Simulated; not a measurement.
We consider 1T (CdI2-type) TaSe₂ (undistorted form, which takes a superstructure on cooling), described by r²SCAN-D4 (plane waves, PAW).

Numerical settings: plane-wave cutoff 560 eV, 18×18×10 k mesh (along the axes of the cell as run), Fermi–Dirac smearing 0.05 eV, scalar-relativistic PAW data made under PBE.

The volume scan:

```json
[
 {"V (Å³/atom)": "21.590", "E − E_lowest (meV/atom)": "3.93"},
 {"V (Å³/atom)": "22.039", "E − E_lowest (meV/atom)": "0.90"},
 {"V (Å³/atom)": "22.489", "E − E_lowest (meV/atom)": "0.00"},
 {"V (Å³/atom)": "22.939", "E − E_lowest (meV/atom)": "0.75"},
 {"V (Å³/atom)": "23.389", "E − E_lowest (meV/atom)": "2.74"}
]
```

Q: Estimate the bulk modulus and its pressure derivative from these points.

A: V0 = 22.490 Å³/atom, B0 = 29.3 GPa, B′ = 12.4 (fit to the energies at full precision).

Shape and atoms are relaxed at each volume.

Note: the relaxation could not lower the start's symmetry, so the cell can be a saddle point above a distorted one; the bulk modulus comes from volumes at which shape and atoms were relaxed.

Spin–orbit coupling is not included; it can open a gap where bands touch, and shift volumes and moduli.

Computed values are for the static lattice.
